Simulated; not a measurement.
# The O2 molecule: revPBE0 after revPBE

How do the levels and moments change when part of the exchange is made exact, and what does it cost? The geometry was relaxed under revPBE beforehand and is kept. revPBE is run first for comparison.

Program: an electronic-structure code. Level of theory: DFT, plane waves (420 eV) with PBE-made PAW files, scalar-relativistic; functionals as named at each step. These are calculated values, not measurements.

## Step 1: Starting point

A box of 12.0 × 12.3 × 12.6 Å, with unequal sides, keeps the periodic images far apart.

Coordinates:

```xyz
2
Lattice="12.0000 0.0000 0.0000 0.0000 12.3000 0.0000 0.0000 0.0000 12.6000" Properties=species:S:1:pos:R:3 pbc="T T T"
O     6.0000    6.1500    5.6885
O     6.0000    6.1500    6.9115
```

The atoms start with moments of +0.56 ×2 μB.

## Step 2: revPBE

The run with revPBE.

input.yaml

```yaml
crystal:
  lattice:
    - [12.0, 0.0, 0.0]
    - [0.0, 12.3, 0.0]
    - [0.0, 0.0, 12.6]
  atoms:
    - { symbol: O, position: [0.5, 0.5, 0.451466776], spin: 0.561 }
    - { symbol: O, position: [0.5, 0.5, 0.548533224], spin: 0.561 }
hamiltonian:
  xc: revpbe
  pseudopotentials:
    kind: paw
    paw:
      O: "pseudopotentials/O.paw"
basis:
  ecutwfc: 420
  fft_grid_basis: typed
kpoints:
  mp_grid: { grid: [1, 1, 1], shift: [0, 0, 0] }
magnetization:
  spin_polarized: true
scf:
  occupations: { method: fermi_dirac, width: 0.01 }
```

What it wrote (excerpt; [...] marks lines left out):

```text
Warning: RAYON_NUM_THREADS=4 ignored (pool sized by the plan → 4); use --threads N
[...]
Pseudopotentials: kind: paw
Pseudopotential: O, paw, valence charge 6, recommended cutoff 420 eV (normal), <dir>
Functional definition: revPBE
[...]
Crystal: 2 atoms, lattice volume = 1859.760 Å³
Basis set: ecut = 420 eV, 36331 PW (Γ)
Bands: 11, of which v1, the nominal top of the filled ones, is band 6 counted from 1 (5 counted from 0)
Symmetry: 8 space group operations
Space group: Pmmm (ITA 47), of the structure as read, at distance tolerance 1.2e-4 Å
Magnetic group: BNS 47.249 (UNI 347), of the structure as read, at distance tolerance 1.2e-4 Å
k-points: 1
[...]
Starting moments: Σ|m| = 1.122 μB on 2 of 2 sites
[...]
SCF iter   1: F=—  HF=-1132.548963 eV  |F-HF|=—  |Δ(HF+E_count)|=         —  Δρ=1.09e-2 (↑1.09e-2 ↓6.29e-3)  dr2=5.76e-1  dr2_m=9.97e-1  M=2.000 μB ∫|m|=2.012 μB  β_m=1.00  ethr=3.10e-3  ⟨swp⟩=7.5  Hψ=181  notcnv=0
[...]
spin=Collinear: Resta preconditioning applied to the charge; magnetization (m = ρ↑ − ρ↓) channel mixes plain (no charge-response kernel on spin).
[...]
spin-set hold released at iteration 5 (site moments contracting): the magnetisation degrees of freedom join the quasi-Newton model from the next iteration; the mixer history was flushed
[...]
SCF iter   9: F=-1132.892222 eV  HF=-1132.892222 eV  |F-HF|=2.43e-8  |Δ(HF+E_count)|=   8.68e-7  Δρ=9.99e-7 (↑6.36e-7 ↓9.99e-7)  dr2=2.96e-8  dr2_m=9.10e-10  M=2.000 μB ∫|m|=2.054 μB  ethr=2.13e-10  ⟨swp⟩=3.0  Hψ=50  notcnv=0
[...]
iteration 9: the least curvature of the free energy that was read at this close is 0.719 (0.864 in the run's own bands): not negative
SCF converged after 9 iterations
Magnetization: 2.0000 μB (7.0000 up, 5.0000 down)
Absolute magnetization: 2.0545 μB (∫|ρ↑−ρ↓|, with the PAW one-centre terms)
Spin contamination: 0.0050 ħ² per cell (⟨S²⟩ above its minimum at these occupations)
Per-site moments (μB) at R_I (Å): [(0.5614712927153123, 0.5045028634800002), (0.5614712927153124, 0.5045028634800002)]
Free energy (F): -1132.892222 eV
[...]
E sigma→0 (E₀):  -1132.892222 eV
Fermi energy:    -5.602216 eV
[...]
--- Band table (eV) ---
  k-point 0 ↑: bands = ["-32.5058", "-20.5962", "-13.3501", "-13.2387", "-13.2385", "-6.7748", "-6.7746", "-0.3139", "0.4827", "0.6046", "0.7005"]
[...]
```

It took 4.6 s on 4 threads of an x86-64 CPU, shared host; peak memory 1.1 GiB.

## Step 3: revPBE0 single point

The run with revPBE0.

input.yaml: that of step 2 with these lines changed.

```diff
@@ -9,3 +9,3 @@
 hamiltonian:
-  xc: revpbe
+  xc: revpbe0
   pseudopotentials:
```

What it wrote (excerpt; [...] marks lines left out):

```text
Warning: RAYON_NUM_THREADS=4 ignored (pool sized by the plan → 4); use --threads N
[...]
[... 2 set-up lines as earlier in the session ...]
Functional definition: revPBE0
[...]
Crystal: 2 atoms, lattice volume = 1859.760 Å³
Basis set: ecut = 420 eV, 36331 PW (Γ)
Bands: 11, of which v1, the nominal top of the filled ones, is band 6 counted from 1 (5 counted from 0)
[... 2 set-up lines as earlier in the session ...]
Magnetic group: BNS 47.249 (UNI 347), of the structure as read, at distance tolerance 1.2e-4 Å
k-points: 1
[...]
Starting moments: Σ|m| = 1.122 μB on 2 of 2 sites
[...]
hybrid SCF converged: 2 outer / 7 inner (+7 warm-up), last move |dexx| = 1.19e-7 eV, tail = 1.65e-7 eV
Magnetization: 2.0000 μB (7.0000 up, 5.0000 down)
Absolute magnetization: 2.0887 μB (∫|ρ↑−ρ↓|, with the PAW one-centre terms)
Spin contamination: 0.0110 ħ² per cell (⟨S²⟩ above its minimum at these occupations)
Per-site moments (μB) at R_I (Å): [(0.5822447032823731, 0.5045028634800002), (0.5822447032823733, 0.5045028634800002)]
Free energy (F): -1131.706271 eV
Frozen-core exchange: fock
[...]
E sigma→0 (E₀):  -1131.706271 eV
Fermi energy:    -5.952714 eV
[...]
--- Band table (eV) ---
  k-point 0 ↑: bands = ["-36.1586", "-23.8551", "-15.7749", "-15.7746", "-15.3926", "-9.0133", "-9.0131", "-0.0972"]
[...]
  guard bands above this table: 3 of the run's 11 bands. The solve was not asked for them (output.publish_guard_bands: true or output.eigenvalues: true publishes all)
```

Wall time 5.1 s (4 threads of an x86-64 CPU, shared host); peak memory 1.2 GiB.

## Step 4: Side by side

```
functional  gap between levels  Fermi energy (eV)        magnetic state  SCF cycles  exchange loops  CPU time
    revPBE             2.34 eV             -5.602  total moment 2.00 μB           9               -      16 s
   revPBE0             6.12 eV             -5.953  total moment 2.00 μB          14               2      16 s
```

## Step 5: What came out

| quantity | value |
| --- | --- |
| revPBE: gap | 2.34 eV |
| revPBE: magnetic state | total moment 2.00 μB |
| revPBE0: gap | 6.12 eV |
| revPBE0: magnetic state | total moment 2.00 μB |
| revPBE0: SCF cycles, exchange loops | 14, 2 |
| revPBE0: CPU time over that of revPBE | 0.96 |

What this shows: Exact exchange widens the gap from 2.34 eV (revPBE) to 6.12 eV (revPBE0). revPBE0 and revPBE took about the same CPU time here. The exchange operator of revPBE0 was renewed in 2 outer loops. Absolute energies differ from functional to functional, by eV per atom at times, and say nothing by themselves.
